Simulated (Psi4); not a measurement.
Pair of molecules, SMILES C=C with SMILES C=O (the first has 6 atoms); geometry from B3LYP-D3(BJ)/def2-TZVP, rigid monomers moved along the line of their centres of mass till C2···C7 is 5.84 Å.
(charge 0, multiplicity 1):
```xyz
10

C     -0.6414    -0.4697     0.3149
C      0.2091     0.5451     0.2464
H     -0.3536    -1.4234     0.7403
H     -1.6558    -0.3890    -0.0569
H     -0.0744     1.4980    -0.1843
H      1.2247     0.4600     0.6134
C      0.2724     0.0321     6.0667
O      1.1647    -0.6822     6.4314
H      0.4294     1.1035     5.8394
H     -0.7633    -0.3358     5.9388
```

Calculation: SAPT0/jun-cc-pV(D+d)Z in Psi4 1.11.

**Question.** Give the four SAPT terms and the total, and say what mostly holds the pair together.

**Answer.** electrostatics -0.8, exchange 0.0, induction 0.0, dispersion -0.2, total -1.1 kJ/mol; the largest attraction is electrostatics.
